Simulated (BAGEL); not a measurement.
# C3N2 (SMILES N#C[C]C#N) at ROHF/6-31G(d) (density fitting with qzvpp-jkfit, spherical functions)

What is the energy change on altering one bond length of C3N2 at ROHF/6-31G* (density fitting with qzvpp-jkfit, spherical functions)? 

Program for the calculation: BAGEL 1.2.2.

## Step 1: The molecule

C3N2: 5 atoms, total charge 0, spin state triplet. SMILES: `N#C[C]C#N`. The coordinates come from a GFN2-xTB relaxation.

Bond lengths: N1–C2 1.174 Å, C2–C3 1.306 Å, C3–C4 1.306 Å, C4–N5 1.175 Å. Angles: N1–C2–C3 179.6°, C2–C3–C4 178.1°, C3–C4–N5 179.7°.

## Step 2: A single-point energy at ROHF/6-31G(d) (density fitting with qzvpp-jkfit, spherical functions)

The input, input.json:

```json
{ "bagel": [

{
  "title": "molecule",
  "basis": "6-31gs.json",
  "df_basis": "qzvpp-jkfit",
  "angstrom": true,
  "geometry": [
    { "atom": "N", "xyz": [       1.532090,      -0.692390,       1.823170 ] },
    { "atom": "C", "xyz": [       0.795650,      -0.360720,       0.970750 ] },
    { "atom": "C", "xyz": [      -0.020320,       0.001870,       0.017360 ] },
    { "atom": "C", "xyz": [      -0.802850,       0.361180,      -0.964270 ] },
    { "atom": "N", "xyz": [      -1.504560,       0.690070,      -1.847020 ] }
  ]
},

{ "title": "rohf", "nopen": 2 },

{ "title": "print", "file": "orbitals.molden", "orbitals": true }

]}
```

The basis set 6-31G* is read from a file made from the Basis Set Exchange's data (not shown).

Started as:

```sh
$ BAGEL_NUM_THREADS=1 BAGEL input.json > input.out
```

The log of the run:

```text
* using 1 threads per process

  ===============================================================
  ===============================================================

  *** Geometry ***

  { "atom" : "N", "xyz" : [      2.895230,     -1.308427,      3.445292 ] },
  { "atom" : "C", "xyz" : [      1.503561,     -0.681662,      1.834452 ] },
  { "atom" : "C", "xyz" : [     -0.038399,      0.003534,      0.032806 ] },
  { "atom" : "C", "xyz" : [     -1.517167,      0.682531,     -1.822206 ] },
  { "atom" : "N", "xyz" : [     -2.843206,      1.304043,     -3.490362 ] },

  Number of auxiliary basis functions:      379

  Since a DF basis is specified, we compute 2- and 3-index integrals:
    o Being stored without compression. Storage requirement is 0.015 GB

  Number of basis functions:       70
  Number of electrons      :       32

    * METHOD: MOLECULE                             0.12

  *** Open-shell HF ***

  === Nuclear Repulsion ===
   109.2045055531

      * DIIS with orbital gradients will be used.

  === ROHF iteration (6-31gs.json) ===
      0       -222.06067210          0.05619132           0.06
      1       -222.01002529          0.06776039           0.06
      2       -221.90361179          0.07432640           0.06
      3       -222.35638552          0.00401137           0.06
      4       -222.35501524          0.00111396           0.06
      5       -222.35570130          0.00064729           0.06
      6       -222.35596793          0.00032291           0.06
      7       -222.35617094          0.00012627           0.06
      8       -222.35632731          0.00006226           0.06
      9       -222.35639864          0.00003541           0.06
     10       -222.35640250          0.00001151           0.06
     11       -222.35640938          0.00000411           0.06
     12       -222.35640930          0.00000099           0.06
     13       -222.35640982          0.00000041           0.06
     14       -222.35640999          0.00000026           0.06
     15       -222.35640997          0.00000016           0.06
     16       -222.35640997          0.00000010           0.06
     17       -222.35640995          0.00000004           0.06
     18       -222.35640995          0.00000003           0.06
     19       -222.35640994          0.00000001           0.06
     20       -222.35640994          0.00000000           0.06
    * SCF iteration converged.

    * S^2 (ROHF) is 2.0000

    * Permanent dipole moment:
           (    0.022779,    -0.001897,    -0.019707) a.u.

    * METHOD: ROHF                                 1.39

    * METHOD: PRINT                                0.01

  ===============================================================
```

It took 1.7 s on 1 thread of Arm Neoverse V2, shared host; peak memory 0.082 GiB.

## Step 3: The distorted shape

The input, input.json:

```json
{ "bagel": [

{
  "title": "molecule",
  "basis": "6-31gs.json",
  "df_basis": "qzvpp-jkfit",
  "angstrom": true,
  "geometry": [
    { "atom": "N", "xyz": [    1.776883,   -0.801168,    2.109190 ] },
    { "atom": "C", "xyz": [    1.040443,   -0.469498,    1.256770 ] },
    { "atom": "C", "xyz": [   -0.020320,    0.001870,    0.017360 ] },
    { "atom": "C", "xyz": [   -0.802850,    0.361180,   -0.964270 ] },
    { "atom": "N", "xyz": [   -1.504560,    0.690070,   -1.847020 ] }
  ]
},
{
  "title": "rohf",
  "nopen": 2
},
{
  "title": "print",
  "file": "orbitals.molden",
  "orbitals": true
}

]}
```

The basis set 6-31G* is read from a file made from the Basis Set Exchange's data (not shown).

Started as:

```sh
$ BAGEL_NUM_THREADS=1 BAGEL input.json > input.out
```

The log of the run:

```text
* using 1 threads per process

  ===============================================================
  ===============================================================

  *** Geometry ***

  { "atom" : "N", "xyz" : [      3.357822,     -1.513988,      3.985791 ] },
  { "atom" : "C", "xyz" : [      1.966152,     -0.887223,      2.374951 ] },
  { "atom" : "C", "xyz" : [     -0.038399,      0.003534,      0.032806 ] },
  { "atom" : "C", "xyz" : [     -1.517167,      0.682531,     -1.822206 ] },
  { "atom" : "N", "xyz" : [     -2.843206,      1.304043,     -3.490362 ] },

  Number of auxiliary basis functions:      379

  Since a DF basis is specified, we compute 2- and 3-index integrals:
    o Being stored without compression. Storage requirement is 0.015 GB

  Number of basis functions:       70
  Number of electrons      :       32

    * METHOD: MOLECULE                             0.12

  *** Open-shell HF ***

  === Nuclear Repulsion ===
   102.1809986944

      * DIIS with orbital gradients will be used.

  === ROHF iteration (6-31gs.json) ===
      0       -221.88286772          0.06392669           0.06
      1       -221.71489246          0.08366963           0.06
      2       -221.52777861          0.09193296           0.06
      3       -222.29019522          0.00562264           0.06
      4       -222.29015060          0.00326782           0.06
      5       -222.29214307          0.00142528           0.06
      6       -222.29297822          0.00096823           0.06
      7       -222.29365973          0.00067511           0.06
      8       -222.29399053          0.00031761           0.06
      9       -222.29461156          0.00027060           0.06
     10       -222.29456792          0.00007437           0.06
     11       -222.29468536          0.00004290           0.06
     12       -222.29468814          0.00001956           0.06
     13       -222.29469233          0.00001110           0.06
     14       -222.29469228          0.00000666           0.06
     15       -222.29469342          0.00000490           0.06
     16       -222.29469326          0.00000353           0.06
     17       -222.29469356          0.00000138           0.06
     18       -222.29469335          0.00000060           0.06
     19       -222.29469320          0.00000027           0.06
     20       -222.29469308          0.00000015           0.06
     21       -222.29469311          0.00000009           0.06
     22       -222.29469307          0.00000007           0.06
     23       -222.29469309          0.00000004           0.06
     24       -222.29469307          0.00000002           0.06
     25       -222.29469306          0.00000001           0.06
    * SCF iteration converged.

    * S^2 (ROHF) is 2.0000

    * Permanent dipole moment:
           (   -0.039193,     0.024705,    -0.084043) a.u.

    * METHOD: ROHF                                 1.67

    * METHOD: PRINT                                0.01

  ===============================================================
```

It took 1.9 s on 1 thread of Arm Neoverse V2, shared host; peak memory 0.082 GiB.

## Step 4: What came out

Level: ROHF/6-31G* (density fitting with qzvpp-jkfit, spherical functions).

| quantity | value |
| --- | --- |
| first shape: total energy | -222.35641 Eh |
| first shape: dipole moment | 0.08 D |
| first shape: ⟨S²⟩ | 2.000 |
| distorted shape: total energy | -222.29469 Eh |
| distorted shape: dipole moment | 0.24 D |
| distorted shape: ⟨S²⟩ | 2.000 |
| energy change with the C2–C3 bond stretched from 1.306 to 1.698 Å | 1.679 eV |

What this shows: With the C2–C3 bond stretched from 1.306 to 1.698 Å the energy rises by 1.68 eV (162 kJ/mol). The first shape isn't relaxed at this level, so the change isn't measured from a minimum.
